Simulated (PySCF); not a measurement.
Cartesian coordinates (Å):
```xyz
7

C      0.6715    -0.2196    -0.5197
C      0.4710     0.5579     0.4862
C     -0.7252    -0.2155     0.0215
H      1.3344    -0.6277    -1.2632
H      0.8430     1.2747     1.1977
H     -1.0792    -1.0639     0.6080
H     -1.5155     0.2942    -0.5304
```
Charge 0, multiplicity 1.

Estimate the HOMO, dipole moment and total energy that PySCF with PBE0-D3(BJ)/def2-TZVP returns for this input.


| Property | Result |
|---|---|
| HOMO | -7.23 eV |
| dipole moment | 0.102 e·Å |
| total energy | -3170.66 eV |
